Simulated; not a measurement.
PBE against CCSD(T) for [phosphine]+. Each level is taken at its own relaxed geometries (where no basis is named, def2-TZVP; correlated levels with the program's default frozen cores; DFT functionals carry a dispersion term only where D3 is named; B3LYP without a tag has the VWN-RPA local term).

The structure compared is the lowest at CCSD(T) among those that both levels reach and that pass the checks made (modes over 15 cm⁻¹, clear bonding, no singlet with degenerate open orbitals and, where defined, T1 under 0.022 for singlets or 0.03 for open shells and <S²> within 0.1 of the pure value). Its geometry at CCSD(T):

```xyz
4

P      0.0220    -0.0065     0.2771
H     -0.5405     1.2409    -0.0207
H      1.3298    -0.1522    -0.2024
H     -0.8114    -1.0822    -0.0540
```
Charge +1, spin multiplicity 2.

```json
[
 {"quantity": "mean P–H bond of the doublet (Å)", "B3LYP/6-31G*": "1.405", "PBE": "1.415", "r2SCAN": "1.403", "B3LYP (VWN5)": "1.403", "PBE0": "1.405", "MP2/6-31G*": "1.395", "CCSD(T)": "1.400", "PBE − CCSD(T)": "+0.015"},
 {"quantity": "highest mode of the doublet (cm⁻¹)", "B3LYP/6-31G*": "2586", "PBE": "2460", "r2SCAN": "2537", "B3LYP (VWN5)": "2521", "PBE0": "2539", "MP2/6-31G*": "2694", "CCSD(T)": "2566", "PBE − CCSD(T)": "-105"},
 {"quantity": "harmonic zero-point energy of the doublet (kcal/mol)", "B3LYP/6-31G*": "15.06", "PBE": "14.28", "r2SCAN": "14.73", "B3LYP (VWN5)": "14.77", "PBE0": "14.79", "MP2/6-31G*": "15.68", "CCSD(T)": "14.97", "PBE − CCSD(T)": "-0.69"}
]
```

Open shells are unrestricted. CCSD(T) started from a stationary point reached with PBE0/def2-TZVP. Only some starts were tried; other isomers or loose complexes may lie lower. Multiplicity 4 is left out (loose pieces at CCSD(T)). Modes are matched by rank, not by symmetry. The multiplicity alone is fixed; the levels may sit in different spatial states. 

CCSD(T) is a level with limits of its own, so these are differences from it and not errors. Differences are taken before rounding.
Like structures have the same bonds, angles within 12° and torsions within 30°; open shells and d-metal species must also agree within 0.045 Å and 12 % in the top mode, and such a diatomic may not be both longer by over 0.015 Å and stiffer by over 3 % at one level, to screen out the grossest mismatches of electronic state.
Bonds are judged by distance (1.2 times the sum of covalent radii, 1.32 for bridging hydrogen, 1.5 where pieces are held stiffly; atoms across a flat four-ring of two O, N, S or halogen bridges, and doubly bridged s-block atoms, are not joined).
